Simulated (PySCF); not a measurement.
PySCF input:

```python
from pyscf import gto, scf, dft

mol = gto.M(
    atom='''
    O     0.44187469    1.33485861    0.12974526
    C    -0.05433681    0.28429606    0.03240259
    N     1.01706973   -0.94595571   -0.13354246
    C    -1.45221658   -0.19963021    0.02418072
    H     0.82672373   -1.72574334    0.50046318
    H    -2.11892134    0.65910120    0.05169695
    H    -1.64770358   -0.79921607   -0.86796571
    H    -1.63131075   -0.83031322    0.89974415
    H     1.94584384   -0.56465997    0.06579244
    H     1.01020268   -1.30434259   -1.09239559
    ''',
    basis='def2-tzvpd',
    charge=1,
    spin=0,
    verbose=4,
)

mf = dft.RKS(mol, xc='m062x').density_fit(auxbasis='def2-universal-jkfit')
mf.grids.level = 4
mf.conv_tol = 1e-9
mf.max_cycle = 100
mf.max_memory = 1500
mf.kernel()
if not mf.converged:
    mf = mf.newton()
    mf.kernel(mf.make_rdm1())
mf.analyze()
```

Predict the final energy.

-209.52325 Eh (M06-2X/def2-TZVPD).
